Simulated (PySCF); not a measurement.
# One shape, several levels: [AlH4]− (SMILES [AlH4-])

Wanted: a comparison of 6 runs (B3LYP/STO-3G, CCSDT(Q)/STO-3G, CCSDT/STO-3G, CCSDTQ/STO-3G, CCSD(T)/STO-3G, FCI/STO-3G) of [AlH4]−. The job is set up through a Python script.

The results are computed with PySCF 2.14.0.

## 1. Starting point

The species is [AlH4]− (5 atoms), meant as a singlet with charge -1. SMILES: `[AlH4-]`. The Al1–H2 distance was set to 1.953 Å, away from the relaxed value.

Bond lengths: Al1–H3 1.628 Å, Al1–H4 1.628 Å, Al1–H5 1.627 Å. Angles: H3–Al1–H4 109.5°, H3–Al1–H5 109.4°, H4–Al1–H5 109.6°.

## 2. A single-point energy at B3LYP/STO-3G (run 1)

run.py reads:

```python
from pyscf import gto, dft

mol = gto.M(
    atom='''
Al    -0.545677     0.190745    -0.212766
H      2.727839    -0.952932     1.051463
H     -2.781129    -0.951708     1.563973
H     -0.930841    -0.786602    -3.103348
H     -0.652730     3.263043    -0.142223
''',
    unit='bohr',
    basis='sto-3g',
    max_memory=1860,
    verbose=4,
    charge=-1,
    spin=0,
)

ks = dft.RKS(mol)
ks.xc = 'b3lyp'
ks.grids.level = 5
ks.conv_tol = 1e-10
ks.kernel()
if not ks.converged:
    ks = ks.newton().run(ks.mo_coeff, ks.mo_occ)

e_tot = ks.e_tot
print('Final energy', e_tot)
```

Launch:

```console
OMP_NUM_THREADS=1 python run.py
```

Log:

```text
PySCF version 2.14.0

[... 67 lines left out ...]
converged SCF energy = -241.732550835015
Final energy -241.7325508350153
```

It took 1.9 s on 1 thread of Arm Neoverse V1, shared host; peak memory 0.17 GiB.

## 3. The energy at CCSDT(Q)/STO-3G (run 2)

run.py reads:

```python
from pyscf import gto, cc

mol = gto.M(
    atom='''
Al  -0.288760   0.100938  -0.112591
H    1.443510  -0.504270   0.556410
H   -1.471710  -0.503622   0.827619
H   -0.492580  -0.416252  -1.642221
H   -0.345410   1.726728  -0.075261
''',
    charge=-1,
    verbose=3,
    basis='sto-3g',
    spin=0,
    max_memory=1860,
)

mf = mol.RHF()
mf.conv_tol = 1e-10
mf.kernel()
if not mf.converged:
    mf = mf.newton().run(mf.mo_coeff, mf.mo_occ)

mycc = cc.CCSDT(mf, frozen=5)
mycc.kernel()
e_bracket, e_q = mycc.ccsdt_q()
energy = mycc.e_tot + e_q
print('E = %.10f Eh' % energy)
```

Launch:

```console
OMP_NUM_THREADS=1 python run.py
```

Log:

```text
converged SCF energy = -241.101058371341
_make_eris_incore_RCCSDT

WARN: A large `blksize` is being used, which may cause large memory consumption
      for storing contraction intermediates. If memory is sufficient, consider using
      `pyscf.cc.rccsdt_highm.RCCSDT` instead.

WARN: A large `blksize_oovv` is being used, which may cause large memory consumption
      for storing contraction intermediates. If memory is sufficient, consider using
      `pyscf.cc.rccsdt_highm.RCCSDT` instead.

WARN: A large `blksize_oooo` is being used, which may cause large memory consumption
      for storing contraction intermediates. If memory is sufficient, consider using
      `pyscf.cc.rccsdt_highm.RCCSDT` instead.

RCCSDT converged
E(RCCSDT) = -241.1685453128509   E_corr = -0.0674869415094739
E_corr(same-spin) = -0.000686272728286085
E_corr(oppo-spin) = -0.0668006687811878
_make_eris_incore_RCCSDT
E = -241.1684849207 Eh
```

Wall time 0.89 s (1 thread of Arm Neoverse V1, shared host); peak memory 0.12 GiB.

Runs 3 to 5 aren't shown in full; the table further down has their settings and results.

## 4. The energy at FCI/STO-3G (run 6)

calc.py reads:

```python
from pyscf import gto, mcscf
from pyscf import fci

mol = gto.M(
    atom=[
    ('Al', (-0.288760, 0.100938, -0.112591)),
    ('H', (1.443510, -0.504270, 0.556410)),
    ('H', (-1.471710, -0.503622, 0.827619)),
    ('H', (-0.492580, -0.416252, -1.642221)),
    ('H', (-0.345410, 1.726728, -0.075261)),
],
    verbose=3,
    max_memory=1860,
    charge=-1,
    basis='sto-3g',
    spin=0,
)

mf = mol.RHF()
mf.conv_tol = 1e-10
mf.kernel()
if not mf.converged:
    mf = mf.newton().run(mf.mo_coeff, mf.mo_occ)

cas = mcscf.CASCI(mf, mf.mo_coeff.shape[-1] - 5, (mol.nelec[0] - 5, mol.nelec[1] - 5))  # full CI above the frozen core
cas.fcisolver = fci.direct_spin0.FCI(mol)  # even spin states alone
cas.kernel()
print('<S^2> = %.4f' % cas.fcisolver.spin_square(cas.ci, cas.ncas, cas.nelecas)[0])
e_tot = cas.e_tot
print(f'total energy: {e_tot:.8f} hartree')
```

Launch:

```console
OMP_NUM_THREADS=1 python calc.py
```

Log:

```text
converged SCF energy = -241.101058371341
CASCI E = -241.168456522447  E(CI) = -8.79058080970378  S^2 = 0.0000000
<S^2> = 0.0000
total energy: -241.16845652 hartree
```

Run time: 0.85 s. Hardware: 1 thread of Arm Neoverse V1, shared host; peak memory 0.12 GiB.

## 5. Overview of the runs

```csv
run,level,integration grid,frozen core orbitals,energy (Eh),HOMO energy (eV),LUMO energy (eV),HOMO–LUMO gap (eV),wall time
1,B3LYP/STO-3G,5,–,-241.732551,3.13,14.31,11.18,1.9 s
2,CCSDT(Q)/STO-3G,–,5,-241.168485,-0.25,19.08,19.33,0.89 s
3,CCSDT/STO-3G,–,5,-241.168545,-0.25,19.08,19.33,0.7 s
4,CCSDTQ/STO-3G,–,5,-241.168458,-0.25,19.08,19.33,1.6 s
5,CCSD(T)/STO-3G,–,5,-241.168344,-0.25,19.08,19.33,0.7 s
6,FCI/STO-3G,–,5,-241.168457,-0.25,19.08,19.33,0.85 s
```

## 6. Summary of results

```
                                                    quantity          value
                                         run 6: total energy  -241.16846 Eh
                  run 6: HOMO energy (Hartree–Fock orbitals)       -0.25 eV
                  run 6: LUMO energy (Hartree–Fock orbitals)       19.08 eV
run 6: HOMO–LUMO gap (to an unbound level, set by the basis)       19.33 eV
          run 6: correlation energy (5 core orbitals frozen)      -67.4 mEh
```

In words: Against full CI in this basis: CCSDT(Q) -0.0 mEh; CCSDT -0.1 mEh; CCSDTQ -0.0 mEh; CCSD(T) +0.1 mEh. In run 1 the HOMO lies above zero, so the outermost electron may be held by the basis alone. In runs 1, 2, 3, 4, 5, 6 the basis is minimal, so dipoles, gaps and forces are rough. All runs together took 6.6 s, the longest 1.9 s.
